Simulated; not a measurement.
# MP2/aug-cc-pVDZ run of CH3FO (SMILES OCF)

What is the vertical electron affinity of CH3FO at MP2/aug-cc-pVDZ? 

The results are computed with an electronic-structure code.

42 further runs of the same task are left out: 42 set aside as unsound or not needed. Runs told in other sessions of the task aren't counted.

## 1. The system as given

The species is CH3FO (6 atoms), meant as a singlet with charge 0. As SMILES, `OCF`. The coordinates come from a PBE0-D4/def2-TZVP relaxation. This is one conformer, not always the lowest.

Bond lengths: O1–C2 1.370 Å, C2–F3 1.381 Å, O1–H4 0.962 Å, C2–H5 1.096 Å, C2–H6 1.091 Å. Angles: O1–C2–F3 111.1°, O1–C2–H5 112.9°, O1–C2–H6 107.4°, F3–C2–H5 106.3°, F3–C2–H6 107.8°, C2–O1–H4 109.3°, H5–C2–H6 111.3°.

## 2. The energy at MP2/aug-cc-pVDZ

molecule.yaml

```yaml
crystal:
  periodic: [false, false, false]
  atoms:
    - {symbol: O, position_ang: [-0.794000, -0.697200, -0.247400]}
    - {symbol: C, position_ang: [0.250200, 0.049000, 0.230800]}
    - {symbol: F, position_ang: [-0.094100, 1.383200, 0.323800]}
    - {symbol: H, position_ang: [-0.928700, -0.495100, -1.178000]}
    - {symbol: H, position_ang: [1.136800, 0.004900, -0.412500]}
    - {symbol: H, position_ang: [0.472100, -0.308800, 1.237300]}
basis:
  gaussian: {orbitals: aug-cc-pVDZ}
correlation: {method: mp2, frozen_orbitals: {C: 1, F: 1, H: 0, O: 1}}
accuracy: high
```

Launch:

```
$ dft run molecule.yaml --threads 1 --pin off --max-ram 2610MiB --events-out events.jsonl --progress --plain --runs-dir runs
```

The log of the run:

```text
Warning: RAYON_NUM_THREADS=1 ignored (pool sized by the plan → 1); use --threads N
Functional definition: HF
  name "HF"
  exchange = exact_x
  correlation = 0
1952 factors; integrals over basis functions are off by at most 3.1e-9 eV
mean field evaluation 1: about -5819.4938 eV, gradient 3.3e1 eV
mean field evaluation 2: about -5819.4950 eV, gradient 3.3e1 eV
mean field evaluation 4: about -5821.5845 eV, gradient 2.6e0 eV
mean field evaluation 8: about -5821.6079 eV, gradient 1.7e-1 eV
mean field -5821.60800955 eV, -213.9401483234 hartree, gradient 3.0e-8 eV, S^2 0.000000; 0 other end points of the search recorded, 0 dependent functions left out
3 core orbitals not correlated: weight in the atoms' cores, before any rotation towards them, 1.000 or more for the frozen orbitals, at most 0.000 for the correlated occupied ones
reference -5821.60800955 eV, -213.9401483234 hartree; 10, 10 occupied and 83, 83 virtual orbitals, 1952 factors
second order -15.04457538 eV of doubles, -0.00000000 eV of singles
Total energy: -5836.65258493 eV, -214.4930262710 hartree
```

Wall time 2.6 s (1 thread of Arm Neoverse V2, shared host); peak memory 0.23 GiB.

## 3. The doublet anion, same level

run.yaml

```yaml
crystal:
  periodic: [false, false, false]
  atoms:
    - {symbol: O, position_ang: [-0.794000, -0.697200, -0.247400]}
    - {symbol: C, position_ang: [0.250200, 0.049000, 0.230800]}
    - {symbol: F, position_ang: [-0.094100, 1.383200, 0.323800]}
    - {symbol: H, position_ang: [-0.928700, -0.495100, -1.178000]}
    - {symbol: H, position_ang: [1.136800, 0.004900, -0.412500]}
    - {symbol: H, position_ang: [0.472100, -0.308800, 1.237300]}
basis:
  gaussian:
    orbitals: aug-cc-pVDZ
magnetization:
  spin_polarized: true
  initial_magnetization: 1
correlation:
  method: mp2
  frozen_orbitals: {C: 1, F: 1, H: 0, O: 1}
accuracy: high
total_charge: -1
```

Launch:

```
$ dft run run.yaml --threads 1 --pin off --max-ram 2610MiB --events-out events.jsonl --progress --plain --runs-dir runs
```

The log of the run (excerpt; [...] marks lines left out):

```text
Warning: RAYON_NUM_THREADS=1 ignored (pool sized by the plan → 1); use --threads N
Functional definition: HF
  name "HF"
[...]
1952 factors; integrals over basis functions are off by at most 3.1e-9 eV
[...]
mean field -5820.73648790 eV, -213.9081204934 hartree, gradient 6.0e-8 eV, S^2 0.750124; 8 other end points of the search recorded, 0 dependent functions left out
3 core orbitals not correlated: weight in the atoms' cores, before any rotation towards them, 1.000 or more for the frozen orbitals, at most 0.000 for the correlated occupied ones
reference -5820.73648790 eV, -213.9081204934 hartree; 11, 10 occupied and 82, 83 virtual orbitals, 1952 factors
second order -15.17815903 eV of doubles, -0.00000000 eV of singles
Total energy: -5835.91464693 eV, -214.4659075497 hartree
```

Wall time 8.4 s (1 thread of Arm Neoverse V2, shared host); peak memory 0.29 GiB.

## 4. Results

Level: MP2/aug-cc-pVDZ, 3 core orbitals frozen.

| quantity | value |
| --- | --- |
| singlet CH3FO: total energy | -214.49303 Eh |
| singlet CH3FO: correlation energy (3 core orbitals frozen) | -552.9 mEh |
| doublet anion: total energy | -214.46591 Eh |
| doublet anion: correlation energy (3 core orbitals frozen) | -557.8 mEh |
| doublet anion: ⟨S²⟩ of the reference determinant | 0.750 |
| vertical electron affinity (to the doublet anion) | -0.738 eV |

The anion lies 0.74 eV (71.2 kJ/mol) above the neutral: the electron isn't bound at this level, and such a value depends on the basis.
